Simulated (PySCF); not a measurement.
C4H6 (charge +1 and doublet state).
SMILES with atom numbers: `[CH+:1]=[C:2][CH2:3][CH3:4]` (hydrogens: H5 on C1; H6, H7 on C3; H8, H9, H10 on C4)

Computed with PBE0-D3(BJ)/def2-SVP geometry optimisation, gas phase (PySCF 2.14.0).

Problem. List the bond lengths and angles at this level.

Solution. 
```
                bond  length (bohr)   order
               C1=C2          2.362  double
               C2–C3          2.662  single
               C3–C4          2.866  single
               C1–H5          2.052  single
        C3–H6, C3–H7          2.124  single
C4–H8, C4–H9, C4–H10          2.077  single
```

Bonds in one row agree within 0.02 bohr and their mean is given. Orders are formal, as drawn. A selection of angles:
```
    angle  degrees
 C2–C1–H5    179.6
 C1–C2–C3    179.2
 C2–C3–C4    119.4
 C2–C3–H6    105.6
 C4–C3–H6    113.9
 H6–C3–H7     97.2
 C3–C4–H8    111.3
 C3–C4–H9    109.2
 H8–C4–H9    108.7
H8–C4–H10    108.3
```

The 3 C–C bonds span 1.250 Å (C1=C2, drawn double) to 1.517 Å (C3–C4, drawn single), a spread of 0.267 Å. The 4 heavy atoms lie in one plane (0.001 Å rms).

Point group: near Cs, missed by 0.13 Å at most; the miss may be what the optimiser left on a soft mode. PBE0-D3(BJ)/def2-SVP frequencies: not computed here. ⟨S²⟩ = 0.754 (exact for a doublet: 0.75).

The run took 17 s wall on one thread, Arm Neoverse V1, on a shared host. This is the geometry optimisation.
